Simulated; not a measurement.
The input, for the program:

```yaml
crystal:
  periodic: [false, false, false]
  atoms:
    - {symbol: B, position_ang: [0.000000, 0.000000, 1.097276]}
    - {symbol: B, position_ang: [0.000000, 0.000000, -1.409724]}
    - {symbol: H, position_ang: [0.000000, 1.047868, 1.675638]}
    - {symbol: H, position_ang: [0.000000, -1.047868, 1.675638]}
basis:
  gaussian: {orbitals: def2-mTZVP}
magnetization: {spin_polarized: true, initial_magnetization: 2}
correlation: {method: mp2, electrons: valence}
output: {forces: true}
```

```sh
$ dft run in.yaml --threads 1 --pin off --events-out ev --progress --plain --max-ram 2393MiB
```

Question: Roughly how long does this take on 1 thread of Arm Neoverse V1, shared host, and how much host memory?

Answer: 1.4 s wall and 0.15 GiB.

```
420 factors; integrals over basis functions are off by at most 9.8e-4 eV
mean field evaluation 1: about -1365.8370 eV, gradient 1.2e1 eV
mean field evaluation 2: about -1365.8423 eV, gradient 1.2e1 eV
mean field evaluation 4: about -1368.1409 eV, gradient 2.4e0 eV
mean field evaluation 8: about -1368.4478 eV, gradient 1.4e0 eV
mean field evaluation 16: about -1368.8952 eV, gradient 2.6e-6 eV
mean field evaluation 32: about -1368.8746 eV, gradient 7.2e-1 eV
mean field evaluation 64: about -1366.5057 eV, gradient 1.9e0 eV
mean field evaluation 96: about -1368.1300 eV, gradient 5.2e-1 eV
mean field evaluation 128: about -1367.7848 eV, gradient 2.2e0 eV
mean field evaluation 160: about -1368.1093 eV, gradient 5.2e-1 eV
mean field evaluation 192: about -1368.8685 eV, gradient 1.1e0 eV
mean field -1368.89524020 eV, -50.3059722067 hartree, gradient 2.6e-6 eV, S^2 2.071869; 10 other end points of the search recorded, 0 dependent functions left out
2 core orbitals not correlated: weight in the atoms' cores, before any rotation towards them, 1.000 or more for the frozen orbitals, at most 0.000 for the correlated occupied ones
reference -1368.89524020 eV, -50.3059722067 hartree; 5, 3 occupied and 37, 39 virtual orbitals, 420 factors
second order -2.68962756 eV of doubles, -0.00000000 eV of singles
the calculation of the forces begins
Total energy: -1371.58486776 eV, -50.4048141965 hartree
Atom 0 at     0.000000     0.000000     1.097276 Å, force     0.000000    -0.000000    -1.149597 eV/Å
Atom 1 at     0.000000     0.000000    -1.409724 Å, force     0.000000     0.000000     2.366965 eV/Å
Atom 2 at     0.000000     1.047868     1.675638 Å, force    -0.000000    -0.196868    -0.608684 eV/Å
Atom 3 at     0.000000    -1.047868     1.675638 Å, force     0.000000     0.196868    -0.608684 eV/Å
Dipole moment:    -0.000000    -0.000000     0.307448 e Å
```

Forces (eV/Å):
```
B    0.000  0.000 -1.150
B    0.000  0.000  2.367
H    0.000 -0.197 -0.609
H    0.000  0.197 -0.609
```
